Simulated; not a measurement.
One change: `C=C(S)OC` becomes `C=COC`.

PBE0-D4/def2-TZVP geometries, multiplicity 1. Each molecule was computed in one conformer, which needn't be the lowest.

```
                                          property  `C=C(S)OC`
              HOMO–LUMO gap (PBE0/def2-TZVPP) / eV        6.79
               HOMO energy (B3LYP/def2-TZVPP) / eV       -6.24
           HOMO–LUMO gap (ωB97M-V/def2-TZVPP) / eV       10.97
                 HOMO energy (PBE/def2-TZVPP) / eV       -5.32
size of the dipole moment (ωB97M-V/def2-TZVPP) / D        1.92
             HOMO energy (ωB97M-V/def2-TZVPP) / eV       -8.62
```

Problem. What does the change do to each property? (Best estimate.)

Solution. Computed: 
```json
{"property": "HOMO–LUMO gap (PBE0/def2-TZVPP) / eV", "`C=COC`": "7.63", "shift": "0.84"}
{"property": "HOMO energy (B3LYP/def2-TZVPP) / eV", "`C=COC`": "-6.51", "shift": "-0.27"}
{"property": "HOMO–LUMO gap (ωB97M-V/def2-TZVPP) / eV", "`C=COC`": "12.01", "shift": "1.04"}
{"property": "HOMO energy (PBE/def2-TZVPP) / eV", "`C=COC`": "-5.52", "shift": "-0.20"}
{"property": "size of the dipole moment (ωB97M-V/def2-TZVPP) / D", "`C=COC`": "0.90", "shift": "-1.02"}
{"property": "HOMO energy (ωB97M-V/def2-TZVPP) / eV", "`C=COC`": "-8.99", "shift": "-0.37"}
```

With PBE0 the HOMO falls by 0.28 eV and the LUMO rises by 0.57 eV, so the gap widens by about 0.85 eV. PBE moves the HOMO by -0.20 eV and ωB97M-V by -0.37 eV. Dipoles are sizes alone; their direction can turn.

B3LYP here is the variant with VWN-RPA as its local correlation; programs differ in this.

Positive LUMOs are unbound, so they and the gaps depend on the basis.

Wall-clock times of runs on species here (10 to 11 atoms): PBE0-D4/def2-TZVPP single point (2 runs), 2.1 to 3 s each on 2 to 4 threads; wB97M-V/def2-TZVPP single point (2 runs), 8 to 14 s each on 2 to 4 threads; B97M-V/def2-TZVPP single point, 12 s on 2 threads; PBE0-D4/def2-TZVP relaxation (2 runs), 20 to 22 s each on 2 to 4 threads; PBE0-D4/def2-TZVP vibrational analysis, 2.3 min on 2 threads. The processor was Arm Neoverse V2 (where recorded). Some hosts were shared, and the program was a development build.
